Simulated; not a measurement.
Consider the hydrogenolysis of a C–N bond: `N/C=C(\O)F` + H₂ → `C=C(O)F` + NH₃.

Isolated molecules relaxed with PBE0-D4/def2-TZVP; ΔE leaves out vibrations. CCSD(T)/CBS is the MP2 limit (def2-TZVPP, def2-QZVPP) plus CCSD(T) − MP2 in def2-TZVPP, frozen cores. This one scheme is used for every species. Functionals use def2-TZVPP. Each species was taken in one conformer, which may not be the lowest.

CCSD(T)/CBS gives -0.97 eV.

(1) Another level gave -0.91 eV. Which?
A. HF/def2-TZVPP
B. BHLYP-D4/def2-TZVPP
C. PBE0-D4/def2-TZVPP
D. PBE-D4/def2-TZVPP

Largest T1 diagnostic among the species: 0.012.

Answers

(1) C. PBE0-D4 -0.91, BHLYP-D4 -0.98, HF/def2-TZVPP -1.14, PBE-D4 -0.84 eV.

The D4 term adds +0.06 eV with B3LYP and +0.03 eV with PBE0; it sums over pairs of atoms, weighted by their polarisabilities, and B3LYP, whose exchange is more repulsive, gets the larger term. From PBE to PBE0 (25 % exact exchange), in def2-TZVPP and without D4, ΔE moves by −0.06 eV.

B3LYP here is the variant with VWN-RPA as its local correlation; programs differ in this.

CCSD(T)/CBS has its own doubt, a few kJ/mol and more with outer-core shells, so smaller differences from it don't rank the levels.

Wall-clock times of runs on species here (2 to 9 atoms): PBE0-D4/def2-TZVPP single point (4 runs), 0.05 to 1.8 s each; PBE0-D4/def2-TZVP vibrational analysis (4 runs), 0.15 to 69 s each. They ran on 2 to 4 threads of AMD EPYC 7R13 or Arm Neoverse V2 (where recorded). Some hosts were shared with other jobs. The program was a development build.
